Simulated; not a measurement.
`BC=S` + H₂O → `BO` + `C=S` at 298.15 K and 1 bar (formal hydrolysis of a B–C bond).

Computed with an electronic-structure code on PBE0-D4/def2-TZVP structures; ΔE is electronic, products minus reactants. CCSD(T)/CBS is extrapolated from def2-TZVPP and def2-QZVPP, frozen cores. Close contacts that the SMILES don't draw, and that count in the energies: S···B 2.17 Å in `BC=S`.

| species | CCSD(T)/CBS energy (Eh) | H − E (kJ/mol) | S (J/(mol·K)) |
| --- | --- | --- | --- |
| `BC=S` | -462.36598 | 108.7 | 267.0 |
| H₂O | -76.37685 | 66.4 | 188.7 |
| `BO` | -101.79982 | 103.5 | 230.4 |
| `C=S` | -436.98578 | 75.3 | 230.7 |

H − E and S are ideal-gas, rigid-rotor, harmonic terms from PBE0-D4/def2-TZVP. 1 Eh = 2625.50 kJ/mol, R = 8.31446 J/(mol·K).

Question: By hand: ΔE, ΔH, ΔS and ΔG.

Answer: ΔE = (-101.79982) + (-436.98578) − (-462.36598) − (-76.37685) = -0.04277 Eh = -112.3 kJ/mol. Δ(H − E) = 103.5 + 75.3 − 108.7 − 66.4 = 3.7, so ΔH = -108.6 kJ/mol. ΔS = 230.4 + 230.7 − 267.0 − 188.7 = 5.4 J/(mol·K). ΔG = -108.6 − 298.15 × (5.4)/1000 = -110.2 kJ/mol.

Question: By hand: the equilibrium constant, and the temperature at which ΔG would vanish if ΔH and ΔS stayed fixed.

Answer: log₁₀ K = −ΔG/(RT ln 10) = 19.3. ΔH and −TΔS have one sign here, so there is no such temperature. One of them is within its doubt of zero, so this could turn.

The number of gas molecules stays the same, so ΔS is small and ΔH decides. A doubt of 5 kJ/mol in ΔE shifts log₁₀ K by 0.9 here. These are equilibria of isolated gas molecules and say nothing of rates. Largest T1 diagnostic: 0.021 (customary marks: 0.02 for closed shells, 0.045 for open ones).

Wall-clock times of runs on species here (3 to 6 atoms): PBE0-D4/def2-TZVPP single point (4 runs), 0.2 to 0.75 s each; CCSD(T)/def2-TZVPP single point (4 runs), 0.3 to 5.5 s each; PBE0-D4/def2-TZVP relaxation (4 runs), 0.8 to 7.5 s each; PBE0-D4/def2-TZVP vibrational analysis (4 runs), 0.8 to 20 s each; CCSD(T)/def2-QZVPP single point (4 runs), 1.4 s to 3.9 min each. They ran on 2 threads of Arm Neoverse V1 or Intel Xeon 6975P-C (where recorded). Some hosts were shared, and the program was a development build.
